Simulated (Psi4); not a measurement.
# BH3O (BH2(OH)) at TPSS/6-31G(d) (spherical functions, sweep point 3)

Aim: the vertical electron affinity of BH3O (BH2(OH)) at TPSS/6-31G* (spherical functions, sweep point 3), from 2 runs. 

Program for the calculation: Psi4 1.11.

## Step 1: The molecule

The species is BH3O (5 atoms), meant as a singlet with charge 0. As SMILES, `[H]B([H])O`. The shape is that of a GFN2-xTB optimisation. This is one conformer, not always the lowest.

Bond lengths: B1–O4 1.325 Å, B1–H2 1.172 Å, B1–H3 1.182 Å, O4–H5 0.958 Å. Angles: B1–O4–H5 117.9°, H2–B1–O4 115.8°, H3–B1–O4 122.8°, H2–B1–H3 121.4°.

## Step 2: A single-point energy at TPSS/6-31G(d) (spherical functions, sweep point 3)

calc.py reads:

```python
import psi4

psi4.set_memory(1600000000)
psi4.set_num_threads(1)
psi4.set_output_file('bh3o.out', False)

m = psi4.geometry("""
0 1
B      0.51205909     0.57160436    -0.20503528
H      2.65232510     0.73706878    -0.74759455
H     -0.81808134     2.36472768    -0.15250090
O     -0.30126014    -1.73609139     0.32973831
H     -2.04506161    -1.93730943     0.77539242
units au
symmetry c1
""")

psi4.set_options({
    'basis': '6-31G*',
    'reference': 'rks',
    'puream': True,
    'scf_type': 'pk',
    'dft_radial_points': 99,
    'dft_spherical_points': 590,
})

e = psi4.energy('TPSS', molecule=m)
print(f'TPSS energy: {e:.10f} Eh')
```

Run with:

```bash
$ python calc.py
```

bh3o.out (excerpt; [...] marks lines left out):

```text
[...]
  Running in c1 symmetry.
[...]
  Nuclear repulsion =   30.808510956533365
[...]
  Multiplicity = 1
[...]
  Nalpha       = 8
  Nbeta        = 8
[...]
    Number of basis functions: 34
[...]
   @RKS iter   1:  -101.76051233758815   -2.87034e-01   1.77171e-02 ADIIS/DIIS
[...]
   @RKS iter   7:  -101.91214977624932   -6.29055e-08   6.03232e-07 DIIS
[...]
    Orbital Energies [Eh]
    ---------------------
    Doubly Occupied:
       1A    -18.929216     2A     -6.595182     3A     -0.974339
       4A     -0.535109     5A     -0.409694     6A     -0.355132
       7A     -0.326585     8A     -0.266292
[...]
  @RKS Final Energy:  -101.91214977624932
   => Energetics <=
    Nuclear Repulsion Energy =             30.8085109565333646
    One-Electron Energy =                -199.1737643437464840
    Two-Electron Energy =                  80.2909229973341212
    DFT Exchange-Correlation Energy =     -13.8378193863703149
    Empirical Dispersion Energy =           0.0000000000000000
    VV10 Nonlocal Energy =                  0.0000000000000000
    Total Energy =                       -101.9121497762493220
[...]
 Multipole Moments:
 ------------------------------------------------------------------------------------
     Multipole            Electronic (a.u.)      Nuclear  (a.u.)        Total (a.u.)
 ------------------------------------------------------------------------------------
 L = 1.  Multiply by 2.5417464519 to convert [e a0] to [Debye]
 Dipole X            :         -0.2954753           -0.3836744           -0.6791497
 Dipole Y            :         -1.0777888            0.9515604           -0.1262285
 Dipole Z            :          0.2343020           -0.0525035            0.1817985
 Magnitude           :                                                    0.7143030
[...]
```

On the terminal:

```text
TPSS energy: -101.9121497762 Eh
```

Wall time 9.3 s (1 thread of Intel Xeon Platinum 8488C (Sapphire Rapids), shared host); peak memory 0.91 GiB.

## Step 3: The doublet anion at the same level

job.py reads:

```python
import psi4

psi4.set_memory(1600000000)
psi4.set_num_threads(1)
psi4.core.set_output_file('output.dat', False)

mol = psi4.geometry("""
-1 2
B      0.51205909     0.57160436    -0.20503528
H      2.65232510     0.73706878    -0.74759455
H     -0.81808134     2.36472768    -0.15250090
O     -0.30126014    -1.73609139     0.32973831
H     -2.04506161    -1.93730943     0.77539242
units bohr
symmetry c1
""")

options = {'basis': '6-31G*', 'reference': 'uks', 'puream': True, 'scf_type': 'pk', 'dft_radial_points': 99, 'dft_spherical_points': 590, 'maxiter': 150}
psi4.set_options(options)

result = psi4.energy('tpss')
print(f'tpss energy: {result:.10f} Eh')
```

Run with:

```bash
$ python job.py
```

output.dat (excerpt; [...] marks lines left out):

```text
[...]
  Running in c1 symmetry.
[...]
  Nuclear repulsion =   30.808510956533365
[...]
  Multiplicity = 2
[...]
  Nalpha       = 9
  Nbeta        = 8
[...]
    Number of basis functions: 34
[...]
   @UKS iter   1:  -101.49056113494454   -1.70828e-02   2.32083e-02 ADIIS/DIIS
[...]
   @UKS iter   9:  -101.80717371728893   -9.73672e-09   6.95804e-07 DIIS
[...]
   @S^2 Observed:                7.533926049E-01
[...]
    Orbital Energies [Eh]
    ---------------------
    Alpha Occupied:
       1A    -18.622287     2A     -6.255331     3A     -0.678493
       4A     -0.243285     5A     -0.117413     6A     -0.061774
       7A     -0.037619     8A      0.022714     9A      0.235866
    Alpha Virtual:
      10A      0.281775    11A      0.416373    12A      0.438935
      13A      0.500567    14A      0.665257    15A      0.681975
      16A      0.701003    17A      0.897745    18A      0.994291
      19A      1.164958    20A      1.178899    21A      1.219305
      22A      1.223962    23A      1.447266    24A      1.492454
      25A      1.553175    26A      1.730743    27A      1.858767
[...]
  @UKS Final Energy:  -101.80717371728893
   => Energetics <=
    Nuclear Repulsion Energy =             30.8085109565333646
    One-Electron Energy =                -203.8700439719401061
    Two-Electron Energy =                  85.3833100807049163
    DFT Exchange-Correlation Energy =     -14.1289507825871024
    Empirical Dispersion Energy =           0.0000000000000000
    VV10 Nonlocal Energy =                  0.0000000000000000
    Total Energy =                       -101.8071737172889328
[...]
 Multipole Moments:
 ------------------------------------------------------------------------------------
     Multipole            Electronic (a.u.)      Nuclear  (a.u.)        Total (a.u.)
 ------------------------------------------------------------------------------------
 L = 1.  Multiply by 2.5417464519 to convert [e a0] to [Debye]
 Dipole X            :         -0.6324358           -0.3836744           -1.0161102
 Dipole Y            :         -2.2055649            0.9515604           -1.2540045
 Dipole Z            :          0.4786891           -0.0525035            0.4261856
 Magnitude           :                                                    1.6693236
[...]
```

Standard output:

```text
tpss energy: -101.8071737173 Eh
```

Wall time 16 s (1 thread of Intel Xeon Platinum 8488C (Sapphire Rapids), shared host); peak memory 0.91 GiB.

## Step 4: Results

Level: TPSS/6-31G* (spherical functions, sweep point 3).

```
                                         quantity          value
                       singlet BH3O: total energy  -101.91215 Eh
                      singlet BH3O: dipole moment         1.82 D
                        singlet BH3O: HOMO energy       -7.25 eV
                        singlet BH3O: LUMO energy       -0.55 eV
                      singlet BH3O: HOMO–LUMO gap        6.70 eV
                      doublet anion: total energy  -101.80717 Eh
doublet anion: HOMO energy (highest over α and β)        6.42 eV
 doublet anion: LUMO energy (lowest over α and β)        7.67 eV
                              doublet anion: ⟨S²⟩          0.753
vertical electron affinity (to the doublet anion)      -2.857 eV
```

What this shows: The anion lies 2.86 eV (66 kcal/mol) above the neutral: the electron isn't bound at this level, and such a value depends on the basis. Without diffuse functions anions come out too high. The HOMO (doublet anion) lies at positive energy, 6.42 eV, as semi-local functionals often give for anions; only total energies tell whether the electron is bound.
